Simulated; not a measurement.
The input, for the program:

```yaml
crystal:
  periodic: [false, false, false]
  atoms:
    - {symbol: N, position_ang: [0.000553, -0.000437, 0.005260]}
    - {symbol: H, position_ang: [1.023741, -0.002824, -0.005963]}
    - {symbol: H, position_ang: [-0.476239, 0.922677, -0.051268]}
    - {symbol: H, position_ang: [-0.555191, -0.913784, -0.015871]}
basis:
  gaussian: {orbitals: "6-31G*"}
total_charge: 1
magnetization: {spin_polarized: true, initial_magnetization: 1}
hamiltonian: {xc: {name: B3LYP}}
correlation: {method: ccsdt, electrons: valence}
scf: {omitted_lower_state_checks: [cluster_reference]}
output: {forces: true}
```

```sh
$ dft run in.yaml --threads 1 --pin off --events-out ev --progress --plain --max-ram 2393MiB
```

(1) Roughly how long does this take on 1 thread of Intel Xeon Platinum 8259CL, shared host, and how much host memory?

```
these checks for a lower state are left out or cut short: cluster_reference
381 factors; integrals over basis functions are off by at most 2.1e-7 eV
mean field evaluation 1: about -1521.9264 eV, gradient 4.1e1 eV
mean field evaluation 2: about -1521.9228 eV, gradient 4.2e1 eV
mean field evaluation 4: about -1528.8090 eV, gradient 8.4e-1 eV
mean field evaluation 8: about -1528.8124 eV, gradient 7.9e-3 eV
mean field -1528.81238074 eV, -56.1828187261 hartree, gradient 7.8e-6 eV, S^2 0.753803; 0 other end points of the search recorded, 0 dependent functions left out
1 core orbitals not correlated: weight in the atoms' cores, before any rotation towards them, 1.000 or more for the frozen orbitals, at most 0.000 for the correlated occupied ones
reference -1520.18269994 eV, -55.8656838061 hartree; 4, 3 occupied and 16, 17 virtual orbitals, 381 factors
second order -3.67300013 eV of doubles, -0.07192138 eV of singles
cycle   1  -4.09811957 eV  change   -3.6e-1 eV  update   3.7e-2
cycle   2  -4.27470524 eV  change   -1.8e-1 eV  update   1.5e-2
cycle   3  -4.28746184 eV  change   -1.3e-2 eV  update   5.3e-3
cycle   4  -4.29093064 eV  change   -3.5e-3 eV  update   2.7e-3
cycle   5  -4.29134707 eV  change   -4.2e-4 eV  update   8.8e-4
cycle   6  -4.29172989 eV  change   -3.8e-4 eV  update   2.4e-4
cycle   7  -4.29173179 eV  change   -1.9e-6 eV  update   7.7e-5
cycle   8  -4.29170727 eV  change    2.5e-5 eV  update   2.3e-5
cycle   9  -4.29170835 eV  change   -1.1e-6 eV  update   7.7e-6
cycle  10  -4.29170920 eV  change   -8.5e-7 eV  update   2.9e-6
cycle  11  -4.29171061 eV  change   -1.4e-6 eV  update   1.3e-6
cycle  12  -4.29170988 eV  change    7.3e-7 eV  update   4.3e-7
cycle  13  -4.29170958 eV  change    3.0e-7 eV  update   1.1e-7
the calculation of the forces begins
mean field evaluation 16: about -1520.1827 eV, gradient 7.8e0 eV
Total energy: -1524.47440953 eV, -56.0234012243 hartree
Atom 0 at     0.000553    -0.000437     0.005260 Å, force    -1.076379    -0.610442    -0.251474 eV/Å
Atom 1 at     1.023741    -0.002824    -0.005963 Å, force     0.311152    -0.203187     0.071502 eV/Å
Atom 2 at    -0.476239     0.922677    -0.051268 Å, force     0.001772    -0.460262     0.090351 eV/Å
Atom 3 at    -0.555191    -0.913784    -0.015871 Å, force     0.763455     1.273891     0.089621 eV/Å
Dipole moment:    -0.007312    -0.003501    -0.022365 e Å
Checks for a lower state left out: cluster_reference
```

Forces (eV/Å):
```
N   -1.076 -0.610 -0.251
H    0.311 -0.203  0.072
H    0.002 -0.460  0.090
H    0.763  1.274  0.090
```

Results:

(1) 4.2 s wall and 0.17 GiB.
